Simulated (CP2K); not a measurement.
# AM1 run of C3H6F2 (1,3-difluoropropane)

Aim: the vertical singlet–triplet gap of C3H6F2 (1,3-difluoropropane) at AM1, from 2 runs. 

The results are computed with CP2K 2026.2.

4 further runs of the same task are left out: 2 that didn't finish, 2 set aside as unsound or not needed.

### Step 1. Starting point

The species is C3H6F2 (11 atoms), meant as a singlet with charge 0. SMILES: `FCCCF`. The shape is that of a PBE0-D4/def2-TZVP optimisation. This is one conformer, not always the lowest.

Bond lengths: F1–C2 1.383 Å, C2–C3 1.509 Å, C3–C4 1.507 Å, C4–F5 1.386 Å, C2–H6 1.096 Å, C2–H7 1.093 Å, C3–H8 1.093 Å, C3–H9 1.095 Å, C4–H10 1.095 Å, C4–H11 1.093 Å. Some angles: F1–C2–C3 109.8°, C2–C3–C4 112.4°, C3–C4–F5 110.3°, F1–C2–H6 107.7°, F1–C2–H7 107.9°, C3–C2–H6 111.1°, C3–C2–H7 111.3°, C2–C3–H8 109.6°, C2–C3–H9 109.3°, C4–C3–H8 109.6°.

### Step 2. A single-point energy at AM1

Input file qs.inp:

```
&GLOBAL
 PROJECT qs
 RUN_TYPE ENERGY
 PRINT_LEVEL MEDIUM
&END GLOBAL

&FORCE_EVAL
 METHOD QUICKSTEP
 &DFT
  CHARGE 0
  MULTIPLICITY 1
  &QS
   METHOD AM1
   EPS_DEFAULT 1.0E-10
   &SE
    &COULOMB
     CUTOFF [angstrom] 50
     RC_RANGE [angstrom] 0
    &END COULOMB
    &EXCHANGE
     CUTOFF [angstrom] 50
     RC_RANGE [angstrom] 0
    &END EXCHANGE
   &END SE
  &END QS
  &POISSON
   PERIODIC NONE
   POISSON_SOLVER ANALYTIC
  &END POISSON
  &SCF
   SCF_GUESS ATOMIC
   EPS_SCF 1.0E-07
   MAX_SCF 100
   &DIAGONALIZATION
    ALGORITHM STANDARD
   &END DIAGONALIZATION
   &MIXING
    METHOD DIRECT_P_MIXING
    ALPHA 0.4
   &END MIXING
  &END SCF
  &PRINT
   &MOMENTS
    PERIODIC F
    REFERENCE COM
    MAX_MOMENT 1
   &END MOMENTS
   &MO ON
    ENERGIES T
    OCCUPATION_NUMBERS T
    NDIGITS 6
    &EACH
     QS_SCF 0
    &END EACH
    ADD_LAST NUMERIC
   &END MO
   &HIRSHFELD OFF
   &END HIRSHFELD
  &END PRINT
 &END DFT
 &SUBSYS
  &CELL
   ABC [angstrom] 13.9 13.6 12.9
   PERIODIC NONE
  &END CELL
  &COORD
   F     -1.964400     1.432700    -0.107100
   C     -0.715300     1.000700     0.300600
   C     -0.375000    -0.298800    -0.387800
   C      0.967500    -0.838200     0.034700
   F      1.975600     0.040200    -0.331200
   H     -0.744500     0.875300     1.388600
   H      0.008000     1.781800     0.054100
   H     -0.388200    -0.154300    -1.471600
   H     -1.138100    -1.046200    -0.147100
   H      1.026200    -0.968100     1.120800
   H      1.173400    -1.798000    -0.445900
  &END COORD
  &TOPOLOGY
   &CENTER_COORDINATES
   &END CENTER_COORDINATES
  &END TOPOLOGY
 &END SUBSYS
&END FORCE_EVAL
```

Command:

```console
$ OMP_NUM_THREADS=1 cp2k.psmp qs.inp > qs.out
```

Standard output:

```text
CP2K| version string:                                       CP2K version 2026.2
[...]
 GLOBAL| Method name                                                        CP2K
[...]
 GLOBAL| Run type                                                         ENERGY
[...]
                             - Atoms:                                         11
[...]
                             - Spherical basis functions:                     26
[...]
 Number of electrons:                                                         32
[...]
     1 P_Mix/Diag. 0.40E+00    0.0     0.83329601       -45.3947153890 -4.54E+01
[...]
    17 DIIS/Diag.  0.10E-06    0.0     0.00000006       -52.8440450882 -2.49E-13
  *** SCF run converged in    17 steps ***
  Core-core repulsion energy [eV]:                           2545.77560646285428
  Core Hamiltonian energy [eV]:                             -2343.02086228764483
  Two-electron integral energy [eV]:                        -3281.42867920438266
  Electronic energy [eV]:                                   -3983.73520188983639
  Total energy [eV]:                                        -1437.95959542698210
  Atomic reference energy [eV]:                              1432.83301756781202
  Heat of formation [kcal/mol]:                              -118.22170330202486
[...]
 SE_DIPOLE| Moment [Debye]         -0.22513695       1.58520438      -0.79609927
 SE_DIPOLE| Derivative [a.u.]       0.00000000       0.00000000       0.00000000
 ENERGY| Total FORCE_EVAL ( QS ) energy [hartree]            -52.844045088156030
[...]
```

It took 0.22 s on 1 thread of Arm Neoverse V2, shared host.

### Step 3. The triplet at the same level

Input file calc.inp:

```
&GLOBAL
  PROJECT_NAME calc
  RUN_TYPE ENERGY
  PRINT_LEVEL MEDIUM
&END GLOBAL

&FORCE_EVAL
  METHOD QUICKSTEP
  &DFT
    CHARGE 0
    MULTIPLICITY 3
    UNRESTRICTED_KOHN_SHAM T
    &QS
      METHOD AM1
      EPS_DEFAULT 1.0E-10
      &SE
        &COULOMB
          CUTOFF [angstrom] 50
          RC_RANGE [angstrom] 0
        &END COULOMB
        &EXCHANGE
          CUTOFF [angstrom] 50
          RC_RANGE [angstrom] 0
        &END EXCHANGE
      &END SE
    &END QS
    &POISSON
      PERIODIC NONE
      POISSON_SOLVER ANALYTIC
    &END POISSON
    &SCF
      SCF_GUESS ATOMIC
      EPS_SCF 1.0E-07
      MAX_SCF 40
      &OT ON
        MINIMIZER CG
        PRECONDITIONER FULL_SINGLE_INVERSE
      &END OT
      &OUTER_SCF
        EPS_SCF 1.0E-07
        MAX_SCF 10
      &END OUTER_SCF
    &END SCF
    &PRINT
      &MOMENTS
        PERIODIC F
        REFERENCE COM
        MAX_MOMENT 1
      &END MOMENTS
      &MO_CUBES
        NLUMO 3
        NHOMO -1
        WRITE_CUBE F
      &END MO_CUBES
      &HIRSHFELD OFF
      &END HIRSHFELD
    &END PRINT
  &END DFT
  &SUBSYS
    &CELL
      ABC [angstrom] 13.9 13.6 12.9
      PERIODIC NONE
    &END CELL
    &COORD
      F     -1.964400     1.432700    -0.107100
      C     -0.715300     1.000700     0.300600
      C     -0.375000    -0.298800    -0.387800
      C      0.967500    -0.838200     0.034700
      F      1.975600     0.040200    -0.331200
      H     -0.744500     0.875300     1.388600
      H      0.008000     1.781800     0.054100
      H     -0.388200    -0.154300    -1.471600
      H     -1.138100    -1.046200    -0.147100
      H      1.026200    -0.968100     1.120800
      H      1.173400    -1.798000    -0.445900
    &END COORD
    &TOPOLOGY
      &CENTER_COORDINATES
      &END CENTER_COORDINATES
    &END TOPOLOGY
  &END SUBSYS
&END FORCE_EVAL
```

Command:

```console
$ OMP_NUM_THREADS=1 cp2k.psmp -i calc.inp > calc.out 2>&1
```

Standard output:

```text
CP2K| version string:                                       CP2K version 2026.2
[...]
 GLOBAL| Method name                                                        CP2K
[...]
 GLOBAL| Run type                                                         ENERGY
[...]
                             - Atoms:                                         11
[...]
                             - Spherical basis functions:                     26
[...]
 Number of electrons:                                                         17
[...]
     1 OT CG       0.80E-01    0.0     0.17804050       -46.8559264748 -4.69E+01
[...]
    25 OT CG       0.50E+00    0.0     0.00000008       -52.6359301195 -2.44E-12
  *** SCF run converged in    25 steps ***
  Core-core repulsion energy [eV]:                           2545.77560646285428
  Core Hamiltonian energy [eV]:                             -2315.35379895787219
  Two-electron integral energy [eV]:                        -3325.43661326697111
  Electronic energy [eV]:                                   -3978.07210559135819
  Total energy [eV]:                                        -1432.29649912850346
  Atomic reference energy [eV]:                              1432.83301756781202
  Heat of formation [kcal/mol]:                                12.37241011263886
[...]
 SE_DIPOLE| Moment [Debye]         -1.76820862       0.99287225      -0.58206952
 SE_DIPOLE| Derivative [a.u.]       0.00000000       0.00000000       0.00000000
 *** WARNING in qs_scf_post_se.F:140 :: Printing of MO cube files not ***
 *** implemented for Semi-Empirical method.                           ***
 ENERGY| Total FORCE_EVAL ( QS ) energy [hartree]            -52.635930119496905
[...]
```

Wall time 1.7 s (1 thread of Arm Neoverse V2, shared host).

### Step 4. Results

Level: AM1.

```
                                        quantity            value
                           singlet: total energy     -52.84405 Eh
                          singlet: dipole moment           1.79 D
                            singlet: HOMO energy        -11.79 eV
                      singlet: heat of formation  -118.2 kcal/mol
                           triplet: total energy     -52.63593 Eh
                          triplet: dipole moment           2.11 D
                      triplet: heat of formation    12.4 kcal/mol
vertical energy of the triplet above the singlet         5.663 eV
```

In words: At this shape the triplet lies 5.66 eV (546 kJ/mol) above the singlet.
